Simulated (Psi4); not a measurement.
# revTPSS/6-31G(d) (density fitting, Cartesian functions) run of B2H4Cl− (SMILES B[BH2-]Cl)

What is the electrostatic solvation energy at fixed shape (ddCOSMO, chlorobenzene) of B2H4Cl− at revTPSS/6-31G* (density fitting, Cartesian functions)? 

The results are computed with Psi4 1.11.

2 further runs of the same task are left out: 2 set aside as unsound or not needed.

**1. Starting point**

The species is B2H4Cl− (7 atoms), meant as a singlet with charge -1. As SMILES, `B[BH2-]Cl`. The coordinates come from a GFN2-xTB (4 decimals) relaxation.

Bond lengths: B1–B2 1.668 Å, B2–Cl3 1.942 Å, B1–H4 1.187 Å, B1–H5 1.193 Å, B2–H6 1.214 Å, B2–H7 1.214 Å. Angles: B1–B2–Cl3 113.1°, B1–B2–H6 113.6°, B1–B2–H7 113.5°, Cl3–B2–H6 103.7°, Cl3–B2–H7 103.7°, B2–B1–H4 127.5°, B2–B1–H5 119.9°, H6–B2–H7 108.4°, H4–B1–H5 112.6°.

**2. The energy at revTPSS/6-31G(d) (density fitting, Cartesian functions)**

b2clh4.sdf reads:

```

     RDKit          3D

  7  6  0  0  0  0  0  0  0  0999 V2000
   -0.8325   -0.1027   -0.5750 B   0  0  0  0  0  0  0  0  0  0  0  0
    0.5415    0.2105    0.3178 B   0  0  0  0  0  0  0  0  0  0  0  0
    1.1364   -1.3136    1.3631 Cl  0  0  0  0  0  0  0  0  0  0  0  0
   -1.4437   -1.1191   -0.6293 H   0  0  0  0  0  0  0  0  0  0  0  0
   -1.3040    0.7524   -1.2599 H   0  0  0  0  0  0  0  0  0  0  0  0
    0.3939    1.0859    1.1460 H   0  0  0  0  0  0  0  0  0  0  0  0
    1.5085    0.4866   -0.3627 H   0  0  0  0  0  0  0  0  0  0  0  0
  2  1  1  0
  3  2  1  0
  4  1  1  0
  5  1  1  0
  6  2  1  0
  7  2  1  0
M  CHG  1   2  -1
M  END
$$$$
```

run_ase.py reads:

```python
import numpy as np
from ase.calculators.psi4 import Psi4
from ase.io import read

mol = read('b2clh4.sdf')
calc = Psi4(atoms=mol, method='revtpss', basis='6-31G*', memory='1600MB', num_threads=1, charge=-1, multiplicity=1, label='psi4-calc', reference='rks')
calc.psi4.set_options({'scf_type': 'mem_df'})
mol.calc = calc

print(f'energy: {mol.get_potential_energy():.6f} eV')
```

The run is started by

```
python run_ase.py
```

psi4-calc.dat:

```text
[...]
  Running in c1 symmetry.
[...]
  Nuclear repulsion =   72.363576914014089
[...]
  Multiplicity = 1
[...]
  Nalpha       = 16
  Nbeta        = 16
[...]
    Number of basis functions: 57
[...]
   @DF-RKS iter   1:  -511.98000240690101   -4.40367e-01   9.31831e-03 DIIS/ADIIS
[...]
   @DF-RKS iter   8:  -512.18727636184451   -4.55987e-09   5.18601e-07 DIIS
[...]
    Orbital Energies [Eh]
    ---------------------
    Doubly Occupied:
       1A   -100.780880     2A     -8.994605     3A     -6.750846
       4A     -6.745129     5A     -6.745047     6A     -6.402681
       7A     -6.362341     8A     -0.505489     9A     -0.283200
      10A     -0.213941    11A     -0.125585    12A     -0.101702
      13A     -0.075325    14A     -0.068450    15A     -0.022180
      16A     -0.004635
[...]
  @DF-RKS Final Energy:  -512.18727636184451
   => Energetics <=
    Nuclear Repulsion Energy =             72.3635769140140894
    One-Electron Energy =                -855.0813311757968904
    Two-Electron Energy =                 308.5108107414930032
    DFT Exchange-Correlation Energy =     -37.9803328415546630
    Empirical Dispersion Energy =           0.0000000000000000
    VV10 Nonlocal Energy =                  0.0000000000000000
    Total Energy =                       -512.1872763618445106
[...]
 Multipole Moments:
 ------------------------------------------------------------------------------------
     Multipole            Electronic (a.u.)      Nuclear  (a.u.)        Total (a.u.)
 ------------------------------------------------------------------------------------
 L = 1.  Multiply by 2.5417464519 to convert [e a0] to [Debye]
 Dipole X            :          2.1617591           -2.0974034            0.0643557
 Dipole Y            :         -3.3820650            2.8915614           -0.4905036
 Dipole Z            :          2.9460470           -2.7035851            0.2424619
 Magnitude           :                                                    0.5509294
[...]
```

On the terminal:

```text
energy: -13937.325694 eV
```

Run time: 5.7 s. Hardware: 1 thread of INTEL XEON PLATINUM 8581C at 2.30GHz (Emerald Rapids), shared host; peak memory 0.78 GiB.

**3. The energy at revTPSS/6-31G(d) (density fitting, Cartesian functions, ddCOSMO chlorobenzene)**

calc.py reads:

```python
import psi4

psi4.set_memory(1600000000)
psi4.set_num_threads(1)
psi4.set_output_file('b2clh4.out', False)

geom = psi4.geometry("""
-1 1
B     -0.832540    -0.102690    -0.575030
B      0.541540     0.210460     0.317780
Cl     1.136380    -1.313640     1.363130
H     -1.443690    -1.119080    -0.629330
H     -1.303990     0.752440    -1.259920
H      0.393860     1.085900     1.146030
H      1.508450     0.486610    -0.362670
units angstrom
symmetry c1
""")

psi4.set_options({
    'basis': '6-31G*',
    'scf_type': 'mem_df',
    'ddx': True,
    'ddx_model': 'cosmo',
    'ddx_solvent': 'chlorobenzene',
    'ddx_radii_set': 'uff',
})

E, wfn = psi4.energy('revtpss', return_wfn=True)
print('E =', round(E, 9))
```

The run is started by

```
python calc.py
```

b2clh4.out:

```text
[...]
  Running in c1 symmetry.
[...]
  Nuclear repulsion =   72.362751399313353
[...]
  Multiplicity = 1
[...]
  Nalpha       = 16
  Nbeta        = 16
[...]
    Number of basis functions: 57
[...]
   @DF-RKS iter   1:  -512.06113021668034   -5.21496e-01   9.13497e-03 DIIS/ADIIS
[...]
   @DF-RKS iter   8:  -512.26147645651065   -6.37920e-09   8.22717e-07 DIIS
[...]
    Orbital Energies [Eh]
    ---------------------
    Doubly Occupied:
       1A   -100.933601     2A     -9.147409     3A     -6.903422
       4A     -6.898036     5A     -6.897957     6A     -6.540602
       7A     -6.507306     8A     -0.658461     9A     -0.423194
      10A     -0.356470    11A     -0.265919    12A     -0.250237
      13A     -0.220606    14A     -0.217470    15A     -0.173413
      16A     -0.151578
[...]
  @DF-RKS Final Energy:  -512.26147645651065
   => Energetics <=
    Nuclear Repulsion Energy =             72.3627513993133533
    One-Electron Energy =                -855.1811166954169039
    Two-Electron Energy =                 308.6159890121763283
    DFT Exchange-Correlation Energy =     -37.9844266095552712
    Empirical Dispersion Energy =           0.0000000000000000
    VV10 Nonlocal Energy =                  0.0000000000000000
    DD Solvation Energy =                 -0.0746735630281423
    Total Energy =                       -512.2614764565106498
[...]
 Multipole Moments:
 ------------------------------------------------------------------------------------
     Multipole            Electronic (a.u.)      Nuclear  (a.u.)        Total (a.u.)
 ------------------------------------------------------------------------------------
 L = 1.  Multiply by 2.5417464519 to convert [e a0] to [Debye]
 Dipole X            :          2.0254783           -2.0974390           -0.0719607
 Dipole Y            :         -3.3455677            2.8917174           -0.4538503
 Dipole Z            :          2.8313892           -2.7035632            0.1278260
 Magnitude           :                                                    0.4769674
[...]
```

The script printed:

```text
E = -512.261476457
```

Run time: 8.1 s. Hardware: 1 thread of INTEL XEON PLATINUM 8581C at 2.30GHz (Emerald Rapids), shared host; peak memory 0.79 GiB.

**4. Results**

Level: revTPSS/6-31G* (density fitting, Cartesian functions).

| quantity | value |
| --- | --- |
| gas phase: total energy | -512.18728 Eh |
| gas phase: HOMO energy | -0.13 eV |
| gas phase: LUMO energy | 3.42 eV |
| gas phase: HOMO–LUMO gap (to an unbound level, set by the basis) | 3.55 eV |
| ddCOSMO, chlorobenzene: total energy | -512.26148 Eh |
| ddCOSMO, chlorobenzene: HOMO energy | -4.12 eV |
| ddCOSMO, chlorobenzene: LUMO energy | -0.28 eV |
| ddCOSMO, chlorobenzene: HOMO–LUMO gap | 3.85 eV |
| ddCOSMO, chlorobenzene: solvent term in the energy | -196.1 kJ/mol |
| energy change from gas to solvent at fixed shape | -2.019 eV |

**Reading.** The solvent model (ddCOSMO, chlorobenzene) lowers the energy by 2.02 eV (−47 kcal/mol) at the same shape. It holds the electrostatic part alone, without cavity or dispersion terms.
